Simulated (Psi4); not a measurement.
# NO (nitric oxide): UOMP2/def2-TZVPPD (density fitting for correlation)

Aim: the vertical ionisation energy of NO (nitric oxide) at UOMP2/def2-TZVPPD (density fitting for correlation), from 2 runs. 

Program for the calculation: Psi4 1.11.

4 further runs of the same task are left out: 3 that didn't finish, 1 set aside as unsound or not needed.

## (1) Starting point

NO: 2 atoms, total charge 0, spin state doublet. SMILES: `[N]=O`. The coordinates come from a PBE0-D4/def2-TZVP relaxation.

Bond lengths: N1–O2 1.140 Å.

## (2) The energy at UOMP2/def2-TZVPPD (density fitting for correlation)

The input, job.py:

```python
import psi4

psi4.set_memory(2200000000)
psi4.set_num_threads(1)
psi4.core.set_output_file('no.out', False)

geom = psi4.geometry("""
0 2
N     -0.483620     0.177030    -0.243990
O      0.483620    -0.177030     0.243990
units angstrom
symmetry c1
no_reorient
no_com
""")

psi4.set_options({
    'basis': 'def2-TZVPPD',
    'reference': 'uhf',
    'puream': True,
    'e_convergence': 1e-09,
    'd_convergence': 1e-08,
    'scf_type': 'pk',
    'num_frozen_docc': 2,
    'maxiter': 100,
})

energy_value = psi4.energy('omp2')
print('E =', round(energy_value, 9))
```

Command:

```bash
$ python job.py
```

no.out:

```text
[...]
  Running in c1 symmetry.
[...]
  Nuclear repulsion =   26.000310596404553
[...]
  Multiplicity = 2
[...]
  Nalpha       = 8
  Nbeta        = 7
[...]
    Number of basis functions: 77
[...]
   @UHF iter   1:  -129.28016810045952   -7.28062e-01   2.88967e-03 DIIS/ADIIS
[...]
   @UHF iter  17:  -129.30459693395272   -1.02318e-12   2.46696e-09 DIIS
[...]
   @S^2 Observed:                7.791104972E-01
[...]
    Orbital Energies [Eh]
    ---------------------
    Alpha Occupied:
       1A    -20.700643     2A    -15.732018     3A     -1.624934
       4A     -0.968101     5A     -0.795681     6A     -0.702879
       7A     -0.655744     8A     -0.423133
    Alpha Virtual:
       9A      0.086592    10A      0.105755    11A      0.122632
      12A      0.122734    13A      0.128591    14A      0.205978
      15A      0.380507    16A      0.380657    17A      0.401111
      18A      0.424313    19A      0.425495    20A      0.494178
      21A      0.538301    22A      0.543303    23A      0.566418
      24A      0.572135    25A      0.574489    26A      0.593512
[...]
  @UHF Final Energy:  -129.30459693395272
   => Energetics <=
    Nuclear Repulsion Energy =             26.0003105964045531
    One-Electron Energy =                -228.2103634760572675
    Two-Electron Energy =                  72.9054559456999840
    Total Energy =                       -129.3045969339527232
  UHF NO Occupations:
  HONO-2 :    6  A 1.9962331
  HONO-1 :    7  A 1.9916849
[...]
 Multipole Moments:
 ------------------------------------------------------------------------------------
     Multipole            Electronic (a.u.)      Nuclear  (a.u.)        Total (a.u.)
 ------------------------------------------------------------------------------------
 L = 1.  Multiply by 2.5417464519 to convert [e a0] to [Debye]
 Dipole X            :         -0.9847639            0.9139093           -0.0708545
 Dipole Y            :          0.3604747           -0.3345382            0.0259364
 Dipole Z            :         -0.4968209            0.4610743           -0.0357467
 Magnitude           :                                                    0.0834918
[...]
	Warning: cc_lambda option is changed to TRUE
	For this residual convergence, default PCG convergence is:     1.00e-07
[...]
	DF-SCS-MP2 Total Energy (a.u.)     :  -129.68882494967377
	DF-SOS-MP2 Total Energy (a.u.)     :  -129.68342487862384
[...]
	DF-SCS-OMP2 Total Energy (a.u.)    :  -129.69937540318503
	DF-SOS-OMP2 Total Energy (a.u.)    :  -129.66236412244038
	DF-SCS(N)-OMP2 Total Energy (a.u.) :  -129.48869314781680
[...]
	DF-OMP2 Total Energy (a.u.)        :  -129.71188287524240
[...]
```

On the terminal:

```text
E = -129.711882875
```

Wall time 3.1 min (1 thread of Intel Xeon at 2.50GHz (Skylake/Cascade Lake), shared host); peak memory 0.26 GiB.

## (3) The singlet cation at the same level

The input, no.xyz:

```xyz
2
NO
N     -0.483620     0.177030    -0.243990
O      0.483620    -0.177030     0.243990
```

The input, run.py:

```python
import numpy as np
from ase.calculators.psi4 import Psi4
from ase.io import read

a = read('no.xyz')
calc = Psi4(atoms=a, method='omp2', basis='def2-TZVPPD', memory='2200MB', num_threads=1, charge=1, multiplicity=1, label='psi4-calc')
calc.psi4.set_options({'puream': True, 'e_convergence': 1e-09, 'd_convergence': 1e-08, 'scf_type': 'pk', 'num_frozen_docc': 2})
a.calc = calc

print(f'energy: {a.get_potential_energy():.6f} eV')
```

Command:

```bash
$ python run.py
```

psi4-calc.dat:

```text
[...]
  Running in c1 symmetry.
[...]
  Nuclear repulsion =   26.000310596404553
[...]
  Multiplicity = 1
[...]
  Nalpha       = 7
  Nbeta        = 7
[...]
    Number of basis functions: 77
[...]
   @RHF iter   1:  -128.86130529905839   -3.09199e-01   5.11306e-03 ADIIS/DIIS
[...]
   @RHF iter  10:  -128.93623173982394   -4.54747e-13   1.64137e-09 DIIS
[...]
    Orbital Energies [Eh]
    ---------------------
    Doubly Occupied:
       1A    -21.208415     2A    -16.264393     3A     -2.071544
       4A     -1.358598     5A     -1.128564     6A     -1.102001
       7A     -1.102001
[...]
  @RHF Final Energy:  -128.93623173982394
   => Energetics <=
    Nuclear Repulsion Energy =             26.0003105964045531
    One-Electron Energy =                -221.4020508692537419
    Two-Electron Energy =                  66.4655085330252575
    Total Energy =                       -128.9362317398239384
[...]
 Multipole Moments:
 ------------------------------------------------------------------------------------
     Multipole            Electronic (a.u.)      Nuclear  (a.u.)        Total (a.u.)
 ------------------------------------------------------------------------------------
 L = 1.  Multiply by 2.5417464519 to convert [e a0] to [Debye]
 Dipole X            :         -0.3007877            0.0036674           -0.2971203
 Dipole Y            :          0.1101039           -0.0013425            0.1087614
 Dipole Z            :         -0.1517497            0.0018503           -0.1498995
 Magnitude           :                                                    0.3501133
[...]
	Warning: cc_lambda option is changed to TRUE
	For this residual convergence, default PCG convergence is:     1.00e-07
[...]
	DF-MP2 Total Energy (a.u.)         :  -129.36955607925796
[...]
	DF-MP2 Total Energy (a.u.)         :  -129.38383568267236
[...]
	DF-OMP2 Total Energy (a.u.)        :  -129.38383568267156
[...]
```

On the terminal:

```text
energy: -3520.713498 eV
```

It took 49 s on 1 thread of Intel Xeon at 2.50GHz (Skylake/Cascade Lake), shared host; peak memory 0.28 GiB.

## (4) Summary of results

Level: UOMP2/def2-TZVPPD (density fitting for correlation), 2 core orbitals frozen.

| quantity | value |
| --- | --- |
| doublet NO: total energy | -129.71188 Eh |
| doublet NO: HOMO energy (Hartree–Fock orbitals) (highest over α and β) | -11.51 eV |
| doublet NO: LUMO energy (Hartree–Fock orbitals) (lowest over α and β) | 2.36 eV |
| doublet NO: correlation energy (2 core orbitals frozen) | -407.3 mEh |
| doublet NO: ⟨S²⟩ of the reference determinant | 0.779 |
| singlet cation: total energy | -129.38384 Eh |
| singlet cation: HOMO energy (Hartree–Fock orbitals) | -29.99 eV |
| singlet cation: LUMO energy (Hartree–Fock orbitals) | -8.65 eV |
| singlet cation: HOMO–LUMO gap (Hartree–Fock orbitals) | 21.34 eV |
| singlet cation: correlation energy (2 core orbitals frozen) | -447.6 mEh |
| vertical ionisation energy (to the singlet cation) | 8.927 eV |

The vertical ionisation energy comes to 8.93 eV (861 kJ/mol). 
